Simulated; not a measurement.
# Relaxing ZnCo₃

All numbers below come from DFT PBE, scalar-relativistic, plane waves, PAW. Cutoff 420 eV, Γ-centred k mesh, Gaussian smearing, collinear spin, first started from parallel moments.

The start puts ZnCo₃ on the Li3N structure type (P6/mmm, No. 191), with Zn in place of N, Co in place of Li, at a guessed volume.

```
Zn Co
1.0
     3.72249    0.00000    0.00000
    -1.86125    3.22377    0.00000
     0.00000    0.00000    3.92870
Zn Co
1 3
Direct
  0.00000 0.00000 0.00000
  0.00000 0.00000 0.50000
  0.33333 0.66667 0.00000
  0.66667 0.33333 0.00000
```

Cell and atoms relax at zero pressure; the relaxation can't lower the symmetry of the start. After a coarse first stage the cell is made exact in the group found at 0.06 Å.

Energies over the elements count from the elements' standard structures at the same level, with no empirical corrections.

Q: What does it relax into?

A: It keeps P6/mmm (No. 191). The result has the Li3N structure. Conventional cell: a = 4.111 Å, c = 4.548 Å. Zn is coordinated by 8 Co at 2.27–2.37 Å; Co on Wyckoff site b (1 atom of the primitive cell) is coordinated by 2 Zn at 2.27 Å; Co on Wyckoff site c (2 atoms of the primitive cell) has 3 Zn at 2.37 Å and 3 Co at 2.37 Å.

```cif
data_structure
_symmetry_space_group_name_H-M 'P6/mmm'
_symmetry_Int_Tables_number 191
_cell_length_a 4.1112
_cell_length_b 4.1112
_cell_length_c 4.5477
_cell_angle_alpha 90.000
_cell_angle_beta 90.000
_cell_angle_gamma 120.000
_cell_volume 66.57
loop_
_atom_site_label
_atom_site_type_symbol
_atom_site_symmetry_multiplicity
_atom_site_Wyckoff_symbol
_atom_site_fract_x
_atom_site_fract_y
_atom_site_fract_z
_atom_site_occupancy
Zn1 Zn 1 a 0.00000 0.00000 0.00000 1
Co1 Co 1 b 0.00000 0.00000 0.50000 1
Co2 Co 2 c 0.33333 0.66667 0.00000 1
```

Q: What are its volume, energy, gap and moment?

A: The volume per atom is 16.64 Å³, the density is 6.04 g/cm³ and the energy over the elements is 1.11 eV/atom. The gap on the 12×12×10 mesh is 0 eV (a metal) and the net moment per atom is 1.27 μB. The largest site moment is 1.91 μB.

The final run used a 12×12×10 mesh on its 4-atom cell and 0.10 eV smearing. For metals, differences of a few meV/atom aren't resolved. Symmetry constrained the relaxation, so the result can be a saddle point. The steps took about 5 core-minutes in all.